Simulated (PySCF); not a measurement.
# doublet [H2S2]+: levels of theory compared

Aim: a comparison of 6 runs (UHF/3-21G, UB3LYP/6-31G*, U-wB97M-V/def2-TZVPP, UB2PLYP/def2-TZVPP, UCAM-B3LYP/def2-TZVPP, USCS-MP2/def2-TZVPP) of doublet [H2S2]+. 

Program for the calculation: PySCF 2.14.0.

2 further runs of the same task are left out: 2 set aside as unsound or not needed.

### 1 Starting point

[H2S2]+: 4 atoms, total charge +1, spin state doublet. As SMILES of the parent species, `SS`. Geometry: relaxed at PBE0-D4/def2-TZVP. That shape belongs to the parent species and isn't relaxed for this state.

Bond lengths: S1–S2 2.046 Å, S1–H3 1.347 Å, S2–H4 1.347 Å. Angles: S1–S2–H4 98.6°, S2–S1–H3 98.6°.

### 2 The energy at UHF/3-21G (run 1)

File job.py:

```python
from pyscf import gto

system = gto.M(
    atom='''
S    0.784480  -0.789210   0.166690
S    0.060220   1.121560   0.067360
H   -0.225420  -1.352590   0.856880
H   -0.619290   1.020250  -1.090950
''',
    verbose=4,
    charge=1,
    spin=1,
    basis='3-21g',
    max_memory=1860,
)

mf = system.UHF()
mf.conv_tol = 1e-10
mf.kernel()
if not mf.converged:
    mf = mf.newton().run(mf.mo_coeff, mf.mo_occ)

etot = mf.e_tot
print(f'total energy: {etot:.8f} hartree')
```

The run is started by

```bash
$ OMP_NUM_THREADS=1 python job.py
```

Log:

```text
PySCF version 2.14.0

[... 108 lines left out ...]
converged SCF energy = -791.873036072934  <S^2> = 0.80072805  2S+1 = 2.0501005
total energy: -791.87303607 hartree
```

It took 0.64 s on 1 thread of Arm Neoverse V2, shared host; peak memory 0.12 GiB.

### 3 A single-point energy at UB3LYP/6-31G(d) (spherical functions) (run 2)

File job.py:

```python
from pyscf import gto, dft

system = gto.M(
    atom='''
S      1.482452    -1.491391     0.314998
S      0.113799     2.119441     0.127292
H     -0.425982    -2.556025     1.619269
H     -1.170288     1.927993    -2.061597
''',
    basis='6-31g*',
    spin=1,
    unit='bohr',
    charge=1,
    max_memory=1860,
    verbose=4,
)

mf = dft.UKS(system, xc='b3lyp')
mf.grids.level = 5
mf.conv_tol = 1e-10
mf.kernel()
if not mf.converged:
    mf = mf.newton().run(mf.mo_coeff, mf.mo_occ)

e_tot = mf.e_tot
print(f'total energy: {e_tot:.8f} hartree')
```

The run is started by

```bash
$ OMP_NUM_THREADS=1 python job.py
```

Log:

```text
PySCF version 2.14.0

[... 52 lines left out ...]
WARN: beta  nocc = 16  HOMO -0.280856832068039 >= LUMO -0.279927631353844
[... 50 lines left out ...]
converged SCF energy = -797.198065638502  <S^2> = 0.75410732  2S+1 = 2.0041031
total energy: -797.19806564 hartree
```

Run time: 6.9 s. Hardware: 1 thread of Arm Neoverse V2, shared host; peak memory 0.26 GiB.

Runs 3 to 4 aren't shown in full; the table further down has their settings and results.

### 4 The energy at UCAM-B3LYP/def2-TZVPP (run 5)

File run.py:

```python
from pyscf import gto, dft

mol = gto.M(
    atom='S 0.784480 -0.789210 0.166690; S 0.060220 1.121560 0.067360; H -0.225420 -1.352590 0.856880; H -0.619290 1.020250 -1.090950',
    verbose=3,
    basis='def2-tzvpp',
    max_memory=1860,
    spin=1,
    charge=1,
)

calc0 = dft.UKS(mol)
calc0.xc = 'cam-b3lyp'
calc0.grids.level = 5
calc0.conv_tol = 1e-10
calc0.kernel()
if not calc0.converged:
    calc0 = calc0.newton().run(calc0.mo_coeff, calc0.mo_occ)

etot = calc0.e_tot
print('E = %.10f Eh' % etot)
```

The run is started by

```bash
$ OMP_NUM_THREADS=1 python run.py
```

Log:

```text
converged SCF energy = -797.261782010997  <S^2> = 0.76002228  2S+1 = 2.0099973
E = -797.2617820110 Eh
```

Run time: 37 s. Hardware: 1 thread of Arm Neoverse V2, shared host; peak memory 0.59 GiB.

### 5 The energy at USCS-MP2/def2-TZVPP (run 6)

File job.py:

```python
from pyscf import gto, scf, mp

mol = gto.M(
    atom='''
S      1.482452    -1.491391     0.314998
S      0.113799     2.119441     0.127292
H     -0.425982    -2.556025     1.619269
H     -1.170288     1.927993    -2.061597
''',
    basis='def2-tzvpp',
    spin=1,
    unit='bohr',
    verbose=3,
    charge=1,
    max_memory=1860,
)

mf = scf.UHF(mol)
mf.conv_tol = 1e-10
mf.kernel()
if not mf.converged:
    mf = mf.newton().run(mf.mo_coeff, mf.mo_occ)

pt = mp.MP2(mf, frozen=10).run()
energy = mf.e_tot + 1.2 * pt.e_corr_os + pt.e_corr_ss / 3
print('E = %.10f Eh' % energy)
```

The run is started by

```bash
$ OMP_NUM_THREADS=1 python job.py
```

Log:

```text
converged SCF energy = -795.905245553259  <S^2> = 0.81353985  2S+1 = 2.0625614
E(UMP2) = -796.236234260716  E_corr = -0.330988707457652
E(SCS-UMP2) = -796.237528395212  E_corr = -0.332282841953037
E = -796.2375283952 Eh
```

It took 6 s on 1 thread of Arm Neoverse V2, shared host; peak memory 0.3 GiB.

### 6 Overview of the runs

| run | level | integration grid | nlc grid | energy (Eh) | HOMO energy (eV) | LUMO energy (eV) | ⟨S²⟩ | wall time |
| --- | --- | --- | --- | --- | --- | --- | --- | --- |
| 1 | UHF/3-21G | – | – | -791.873036 | -16.95 | -9.23 | 0.801 | 0.64 s |
| 2 | UB3LYP/6-31G* (spherical functions) | 5 | – | -797.198066 | -14.13 | -12.70 | 0.754 | 6.9 s |
| 3 | U-wB97M-V/def2-TZVPP | 5 | 1 | -797.193944 | -16.45 | -10.34 | 0.756 | 89 s |
| 4 | UB2PLYP/def2-TZVPP | 5 | – | -796.990374 | -14.98 | -10.95 | 0.769 | 29 s |
| 5 | UCAM-B3LYP/def2-TZVPP | 5 | – | -797.261782 | -15.52 | -11.21 | 0.760 | 37 s |
| 6 | USCS-MP2/def2-TZVPP | – | – | -796.237528 | -16.28 | -8.40 | 0.814 | 6 s |

### 7 Summary of results

| quantity | value |
| --- | --- |
| run 6: total energy | -796.23753 Eh |
| run 6: HOMO energy (Hartree–Fock orbitals) (highest over α and β) | -16.28 eV |
| run 6: LUMO energy (Hartree–Fock orbitals) (lowest over α and β) | -8.40 eV |
| run 6: correlation energy (10 core orbitals frozen) | -332.3 mEh |
| run 6: ⟨S²⟩ of the reference determinant | 0.814 |

Totals of different functionals can't be ranked against each other. All runs together took 2.8 min, the longest 89 s.
